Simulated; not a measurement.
Reaction: C3H5N (SMILES CC[N+]#[C-]) → CH3 (SMILES [CH3], doublet) + C2H2N (SMILES [C-]#[N+][CH2], doublet) (the C-C bond breaks)
Each species at its own B3LYP-D3(BJ)/def2-TZVP minimum.

Property: bond dissociation energy (enthalpy at 298 K, B3LYP-D3(BJ) rigid-rotor harmonic-oscillator terms), in kcal/mol. Open shells are spin-unrestricted; no spin-orbit coupling. CBS(X,Y): correlation extrapolated as X^-3, Hartree-Fock from the larger set (Q,5: extrapolated as (X+1)exp(-9√X)). A bracket is a step between two methods taken in the basis named. Functionals run without relativity, which enters their misses. 'core' is core correlation in cc-pwCVTZ, 'X2C' scalar relativity in cc-pVTZ-DK, both at CCSD(T). The UHF reference of C2H2N ([C-]#[N+][CH2], doublet) is spin-contaminated (<S^2> up to 0.08 over the pure value in the sets run).

CCSD(T)/CBS(cc-pVQZ,cc-pV5Z) + [CCSDT(Q) - CCSD(T)]/cc-pVDZ + core + X2C gives 85.7 kcal/mol.

**Question.** What does PBE/def2-TZVPD give here, and how do the other levels compare?

**Answer.** PBE gives 80.4 kcal/mol, 5.3 kcal/mol below it. Differences of the others: r2SCAN/def2-TZVPD -11.3; B3LYP/def2-TZVPD -9.0; PBE0/def2-TZVPD -5.1; wB97M-V/def2-TZVPD -0.4; CCSD(T)/CBS(cc-pVQZ,cc-pV5Z) + core + X2C 0.3 kcal/mol. Nearer than PBE: PBE0/def2-TZVPD, wB97M-V/def2-TZVPD, CCSD(T)/CBS(cc-pVQZ,cc-pV5Z) + core + X2C.
